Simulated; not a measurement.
**Molecular dynamics of BH₆N₂**

The input (input.yaml):

```yaml
crystal:
  periodic: [false, false, false]
  atoms:
    - { symbol: B, position_ang: [0.00474, -0.019929, -0.142544] }
    - { symbol: H, position_ang: [-0.004399, -0.465703, 1.378086] }
    - { symbol: "N", position_ang: [1.257281, 0.104756, -0.761077] }
    - { symbol: H, position_ang: [2.112542, -0.062186, -0.275353] }
    - { symbol: H, position_ang: [1.38979, 0.390549, -1.710932] }
    - { symbol: "N", position_ang: [-1.25076, 0.20695, -0.723357] }
    - { symbol: H, position_ang: [-2.099641, 0.087281, -0.213354] }
    - { symbol: H, position_ang: [-1.38983, 0.482983, -1.674682] }
    - { symbol: H, position_ang: [-0.019724, -0.724702, 2.253215] }
magnetization:
  spin_polarized: true
  initial_magnetization: 1
basis:
  gaussian: { orbitals: def2-SVP }
hamiltonian:
  xc: hf
md:
  timestep: 0.5
  n_steps: 200
  ensemble: nve
  temperature: 100.0
  initial_velocities: maxwell_boltzmann
  seed: 6289
```

Command:

```bash
$ dft run input.yaml --threads 1 --pin off --max-ram 2048MiB --backend cpu --events-out ev --progress --plain --runs-dir out
```

It starts at the highest image of a converged band, a first-order saddle point between two minima.

Output, in part (one step line in 3, the closing report, with atoms numbered from 0):

```
md step     0: t =     0.00 fs  T =   100.0 K  F+E_penalty+E_count = -3726.35881928 eV  E_kin = 0.090482 eV  conserved = -3726.26833728 eV  (30 SCF iters)
md step     3: t =     1.50 fs  T =    88.1 K  F+E_penalty+E_count = -3726.34789208 eV  E_kin = 0.079757 eV  conserved = -3726.26813527 eV  (28 SCF iters)
md step     6: t =     3.00 fs  T =    73.6 K  F+E_penalty+E_count = -3726.33470505 eV  E_kin = 0.066604 eV  conserved = -3726.26810099 eV  (28 SCF iters)
md step     9: t =     4.50 fs  T =    62.2 K  F+E_penalty+E_count = -3726.32451146 eV  E_kin = 0.056302 eV  conserved = -3726.26820955 eV  (28 SCF iters)
md step    12: t =     6.00 fs  T =    45.1 K  F+E_penalty+E_count = -3726.30876990 eV  E_kin = 0.040771 eV  conserved = -3726.26799934 eV  (28 SCF iters)
md step    15: t =     7.50 fs  T =    44.3 K  F+E_penalty+E_count = -3726.30818752 eV  E_kin = 0.040094 eV  conserved = -3726.26809390 eV  (28 SCF iters)
md step    18: t =     9.00 fs  T =    50.2 K  F+E_penalty+E_count = -3726.31362475 eV  E_kin = 0.045418 eV  conserved = -3726.26820668 eV  (28 SCF iters)
md step    21: t =    10.50 fs  T =    49.7 K  F+E_penalty+E_count = -3726.31299064 eV  E_kin = 0.044950 eV  conserved = -3726.26804073 eV  (34 SCF iters)
md step    24: t =    12.00 fs  T =    58.9 K  F+E_penalty+E_count = -3726.32145663 eV  E_kin = 0.053283 eV  conserved = -3726.26817357 eV  (28 SCF iters)
md step    27: t =    13.50 fs  T =    63.7 K  F+E_penalty+E_count = -3726.32584104 eV  E_kin = 0.057631 eV  conserved = -3726.26820988 eV  (28 SCF iters)
md step    30: t =    15.00 fs  T =    61.3 K  F+E_penalty+E_count = -3726.32346862 eV  E_kin = 0.055460 eV  conserved = -3726.26800877 eV  (28 SCF iters)
md step    33: t =    16.50 fs  T =    72.9 K  F+E_penalty+E_count = -3726.33415111 eV  E_kin = 0.065980 eV  conserved = -3726.26817076 eV  (27 SCF iters)
md step    36: t =    18.00 fs  T =    82.5 K  F+E_penalty+E_count = -3726.34289467 eV  E_kin = 0.074690 eV  conserved = -3726.26820505 eV  (27 SCF iters)
md step    39: t =    19.50 fs  T =    86.3 K  F+E_penalty+E_count = -3726.34623043 eV  E_kin = 0.078124 eV  conserved = -3726.26810610 eV  (27 SCF iters)
md step    42: t =    21.00 fs  T =   102.6 K  F+E_penalty+E_count = -3726.36088915 eV  E_kin = 0.092849 eV  conserved = -3726.26804042 eV  (27 SCF iters)
md step    45: t =    22.50 fs  T =   141.7 K  F+E_penalty+E_count = -3726.39639671 eV  E_kin = 0.128252 eV  conserved = -3726.26814509 eV  (28 SCF iters)
md step    48: t =    24.00 fs  T =   192.5 K  F+E_penalty+E_count = -3726.44233564 eV  E_kin = 0.174182 eV  conserved = -3726.26815372 eV  (28 SCF iters)
md step    51: t =    25.50 fs  T =   251.7 K  F+E_penalty+E_count = -3726.49582779 eV  E_kin = 0.227743 eV  conserved = -3726.26808465 eV  (27 SCF iters)
md step    54: t =    27.00 fs  T =   326.1 K  F+E_penalty+E_count = -3726.56331196 eV  E_kin = 0.295079 eV  conserved = -3726.26823278 eV  (28 SCF iters)
md step    57: t =    28.50 fs  T =   396.8 K  F+E_penalty+E_count = -3726.62736445 eV  E_kin = 0.359045 eV  conserved = -3726.26831903 eV  (28 SCF iters)
md step    60: t =    30.00 fs  T =   462.7 K  F+E_penalty+E_count = -3726.68681802 eV  E_kin = 0.418669 eV  conserved = -3726.26814854 eV  (28 SCF iters)
md step    63: t =    31.50 fs  T =   531.7 K  F+E_penalty+E_count = -3726.74961335 eV  E_kin = 0.481096 eV  conserved = -3726.26851687 eV  (28 SCF iters)
md step    66: t =    33.00 fs  T =   572.7 K  F+E_penalty+E_count = -3726.78622063 eV  E_kin = 0.518168 eV  conserved = -3726.26805215 eV  (28 SCF iters)
md step    69: t =    34.50 fs  T =   627.6 K  F+E_penalty+E_count = -3726.83629070 eV  E_kin = 0.567896 eV  conserved = -3726.26839486 eV  (29 SCF iters)
md step    72: t =    36.00 fs  T =   662.2 K  F+E_penalty+E_count = -3726.86753459 eV  E_kin = 0.599193 eV  conserved = -3726.26834126 eV  (34 SCF iters)
md step    75: t =    37.50 fs  T =   688.0 K  F+E_penalty+E_count = -3726.89059772 eV  E_kin = 0.622543 eV  conserved = -3726.26805444 eV  (29 SCF iters)
md step    78: t =    39.00 fs  T =   724.7 K  F+E_penalty+E_count = -3726.92430131 eV  E_kin = 0.655687 eV  conserved = -3726.26861410 eV  (28 SCF iters)
md step    81: t =    40.50 fs  T =   724.3 K  F+E_penalty+E_count = -3726.92323459 eV  E_kin = 0.655321 eV  conserved = -3726.26791325 eV  (28 SCF iters)
md step    84: t =    42.00 fs  T =   751.6 K  F+E_penalty+E_count = -3726.94848262 eV  E_kin = 0.680065 eV  conserved = -3726.26841756 eV  (28 SCF iters)
md step    87: t =    43.50 fs  T =   759.4 K  F+E_penalty+E_count = -3726.95539365 eV  E_kin = 0.687123 eV  conserved = -3726.26827054 eV  (28 SCF iters)
md step    90: t =    45.00 fs  T =   763.9 K  F+E_penalty+E_count = -3726.95921401 eV  E_kin = 0.691161 eV  conserved = -3726.26805258 eV  (28 SCF iters)
md step    93: t =    46.50 fs  T =   784.4 K  F+E_penalty+E_count = -3726.97820915 eV  E_kin = 0.709711 eV  conserved = -3726.26849786 eV  (28 SCF iters)
md step    96: t =    48.00 fs  T =   778.7 K  F+E_penalty+E_count = -3726.97257747 eV  E_kin = 0.704619 eV  conserved = -3726.26795844 eV  (29 SCF iters)
md step    99: t =    49.50 fs  T =   796.0 K  F+E_penalty+E_count = -3726.98867779 eV  E_kin = 0.720247 eV  conserved = -3726.26843052 eV  (28 SCF iters)
md step   102: t =    51.00 fs  T =   793.6 K  F+E_penalty+E_count = -3726.98616883 eV  E_kin = 0.718028 eV  conserved = -3726.26814070 eV  (28 SCF iters)
md step   105: t =    52.50 fs  T =   796.1 K  F+E_penalty+E_count = -3726.98855520 eV  E_kin = 0.720296 eV  conserved = -3726.26825890 eV  (29 SCF iters)
md step   108: t =    54.00 fs  T =   796.6 K  F+E_penalty+E_count = -3726.98912915 eV  E_kin = 0.720823 eV  conserved = -3726.26830587 eV  (28 SCF iters)
md step   111: t =    55.50 fs  T =   787.8 K  F+E_penalty+E_count = -3726.98081278 eV  E_kin = 0.712782 eV  conserved = -3726.26803042 eV  (29 SCF iters)
md step   114: t =    57.00 fs  T =   794.6 K  F+E_penalty+E_count = -3726.98746758 eV  E_kin = 0.718971 eV  conserved = -3726.26849671 eV  (28 SCF iters)
md step   117: t =    58.50 fs  T =   777.7 K  F+E_penalty+E_count = -3726.97159069 eV  E_kin = 0.703644 eV  conserved = -3726.26794682 eV  (28 SCF iters)
md step   120: t =    60.00 fs  T =   782.1 K  F+E_penalty+E_count = -3726.97615526 eV  E_kin = 0.707705 eV  conserved = -3726.26845069 eV  (29 SCF iters)
md step   123: t =    61.50 fs  T =   769.1 K  F+E_penalty+E_count = -3726.96399793 eV  E_kin = 0.695862 eV  conserved = -3726.26813622 eV  (29 SCF iters)
md step   126: t =    63.00 fs  T =   763.0 K  F+E_penalty+E_count = -3726.95841091 eV  E_kin = 0.690355 eV  conserved = -3726.26805589 eV  (29 SCF iters)
md step   129: t =    64.50 fs  T =   771.2 K  F+E_penalty+E_count = -3726.96629403 eV  E_kin = 0.697758 eV  conserved = -3726.26853631 eV  (27 SCF iters)
md step   132: t =    66.00 fs  T =   754.0 K  F+E_penalty+E_count = -3726.95006431 eV  E_kin = 0.682217 eV  conserved = -3726.26784776 eV  (28 SCF iters)
md step   135: t =    67.50 fs  T =   766.2 K  F+E_penalty+E_count = -3726.96182720 eV  E_kin = 0.693264 eV  conserved = -3726.26856320 eV  (27 SCF iters)
md step   138: t =    69.00 fs  T =   750.3 K  F+E_penalty+E_count = -3726.94690951 eV  E_kin = 0.678858 eV  conserved = -3726.26805146 eV  (28 SCF iters)
md step   141: t =    70.50 fs  T =   748.8 K  F+E_penalty+E_count = -3726.94569469 eV  E_kin = 0.677568 eV  conserved = -3726.26812696 eV  (28 SCF iters)
md step   144: t =    72.00 fs  T =   755.2 K  F+E_penalty+E_count = -3726.95183848 eV  E_kin = 0.683352 eV  conserved = -3726.26848667 eV  (27 SCF iters)
md step   147: t =    73.50 fs  T =   741.5 K  F+E_penalty+E_count = -3726.93883231 eV  E_kin = 0.670954 eV  conserved = -3726.26787839 eV  (28 SCF iters)
md step   150: t =    75.00 fs  T =   756.3 K  F+E_penalty+E_count = -3726.95284670 eV  E_kin = 0.684316 eV  conserved = -3726.26853053 eV  (28 SCF iters)
md step   153: t =    76.50 fs  T =   745.1 K  F+E_penalty+E_count = -3726.94220163 eV  E_kin = 0.674172 eV  conserved = -3726.26802957 eV  (27 SCF iters)
md step   156: t =    78.00 fs  T =   750.0 K  F+E_penalty+E_count = -3726.94685473 eV  E_kin = 0.678616 eV  conserved = -3726.26823922 eV  (28 SCF iters)
md step   159: t =    79.50 fs  T =   752.4 K  F+E_penalty+E_count = -3726.94905753 eV  E_kin = 0.680744 eV  conserved = -3726.26831401 eV  (27 SCF iters)
md step   162: t =    81.00 fs  T =   749.7 K  F+E_penalty+E_count = -3726.94638596 eV  E_kin = 0.678342 eV  conserved = -3726.26804351 eV  (28 SCF iters)
md step   165: t =    82.50 fs  T =   763.3 K  F+E_penalty+E_count = -3726.95906545 eV  E_kin = 0.690665 eV  conserved = -3726.26840048 eV  (27 SCF iters)
md step   168: t =    84.00 fs  T =   762.6 K  F+E_penalty+E_count = -3726.95799866 eV  E_kin = 0.690012 eV  conserved = -3726.26798629 eV  (28 SCF iters)
md step   171: t =    85.50 fs  T =   782.5 K  F+E_penalty+E_count = -3726.97642214 eV  E_kin = 0.707988 eV  conserved = -3726.26843417 eV  (34 SCF iters)
md step   174: t =    87.00 fs  T =   781.0 K  F+E_penalty+E_count = -3726.97477381 eV  E_kin = 0.706661 eV  conserved = -3726.26811299 eV  (27 SCF iters)
md step   177: t =    88.50 fs  T =   788.4 K  F+E_penalty+E_count = -3726.98168436 eV  E_kin = 0.713395 eV  conserved = -3726.26828941 eV  (28 SCF iters)
md step   180: t =    90.00 fs  T =   789.0 K  F+E_penalty+E_count = -3726.98226051 eV  E_kin = 0.713910 eV  conserved = -3726.26835023 eV  (28 SCF iters)
md step   183: t =    91.50 fs  T =   777.0 K  F+E_penalty+E_count = -3726.97090584 eV  E_kin = 0.703003 eV  conserved = -3726.26790305 eV  (28 SCF iters)
md step   186: t =    93.00 fs  T =   793.8 K  F+E_penalty+E_count = -3726.98684638 eV  E_kin = 0.718262 eV  conserved = -3726.26858390 eV  (28 SCF iters)
md step   189: t =    94.50 fs  T =   778.3 K  F+E_penalty+E_count = -3726.97212470 eV  E_kin = 0.704203 eV  conserved = -3726.26792157 eV  (27 SCF iters)
md step   192: t =    96.00 fs  T =   788.4 K  F+E_penalty+E_count = -3726.98172019 eV  E_kin = 0.713356 eV  conserved = -3726.26836464 eV  (28 SCF iters)
md step   195: t =    97.50 fs  T =   788.5 K  F+E_penalty+E_count = -3726.98177889 eV  E_kin = 0.713449 eV  conserved = -3726.26833001 eV  (27 SCF iters)
md step   198: t =    99.00 fs  T =   775.5 K  F+E_penalty+E_count = -3726.96965599 eV  E_kin = 0.701722 eV  conserved = -3726.26793396 eV  (28 SCF iters)
md step   200: t =   100.00 fs  T =   785.6 K  F+E_penalty+E_count = -3726.97920655 eV  E_kin = 0.710805 eV  conserved = -3726.26840193 eV  (34 SCF iters)
Total energy: -3726.97920655 eV, -136.9639596035 hartree
Atom 0 at     0.053947     0.430098    -0.413334 Å, force    -0.121493    -0.010876     0.003364 eV/Å
Atom 1 at    -0.184699    -3.012688     6.855830 Å, force    -0.332645    -0.105367     0.006668 eV/Å
Atom 2 at     1.283342     0.146842    -1.027713 Å, force    -0.432914    -0.074176    -0.130582 eV/Å
Atom 3 at     2.113869     0.276290    -0.506002 Å, force     0.519282     0.016359     0.005491 eV/Å
Atom 4 at     1.405737    -0.289231    -1.923975 Å, force    -0.015334     0.091311     0.176358 eV/Å
Atom 5 at    -1.240877     0.237881    -0.923544 Å, force     0.350990    -0.320855    -0.498425 eV/Å
Atom 6 at    -2.041168     0.372115    -0.354543 Å, force    -0.318166     0.076027     0.095827 eV/Å
Atom 7 at    -1.426986    -0.237550    -1.794468 Å, force     0.017710     0.222259     0.347908 eV/Å
Atom 8 at    -0.905192    -3.241542     6.871045 Å, force     0.332571     0.105317    -0.006609 eV/Å
Dipole moment:    -0.010954    -0.227867    -0.260093 e Å
```

All steps were run. The conserved energy stayed within 0.06 meV per atom of its start (net change -0.0072 meV per atom), so the integration is sound. The kinetic energy rose, since the run started high on the potential surface and went downhill. It ends in pieces (BH4N2 + H2), so much of that is their flight and rotation, not heat. A run of 0.1 ps of so small a system gives no equilibrium averages.

Between its relaxed ends the band would form H2–H9 and break B1–H2. These pairs go: H2–H9 0.91 → 0.76 Å, B1–H2 1.58 → 8.05 Å. In the last frame they stand as after the step (other bonds may differ from the relaxed reactants and products). It ends as BH4N2 + H2. Pairs count as bonded within 1.25 times the sum of covalent radii (0.12 Å more for H–H).

Last frame:

```xyz
9
Properties=species:S:1:pos:R:3
B 0.054 0.430 -0.413
H -0.185 -3.013 6.856
N 1.283 0.147 -1.028
H 2.114 0.276 -0.506
H 1.406 -0.289 -1.924
N -1.241 0.238 -0.923
H -2.041 0.372 -0.354
H -1.427 -0.238 -1.794
H -0.905 -3.241 6.871
```

Time of the run: 2.9 min on 1 thread of Arm Neoverse V1, with other jobs on the host, peak memory 0.13 GiB.
